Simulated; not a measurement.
System: ch3ch2o radical, C2H5O, net charge 0, doublet state. It need not be the lowest isomer of its formula. SMILES: CC[O]
Structure (B3LYP-D3(BJ)/def2-TZVP minimum search, which ended on a saddle point):
```
C
O 1 1.3629
H 1 1.1077 2 107.07
H 1 1.1077 3 102.54 2 -112.51
C 1 1.5216 3 111.66 4 -119.68
H 5 1.0908 1 110.40 3 -63.09
H 5 1.0908 6 108.27 1 120.97
H 5 1.0924 6 108.45 7 117.49
```
Charge 0, spin multiplicity 2.

Parts of the frozen-core correlation energy in aug-cc-pVTZ (hartree). Frozen orbitals: 3; correlated occupied orbitals by spin: 10 and 9; virtual: 240 and 241. Open shells are spin-unrestricted. No spin-orbit coupling. Non-relativistic.

```csv
term,value
reference (HF),-153.52077
MP2 opposite-spin,-0.42741
MP2 same-spin,-0.12399
CCSD correlation,-0.58951
(T),-0.02149
T1 diagnostic,0.018
largest doubles amplitude,0.014
<S^2> of the reference,0.761
```
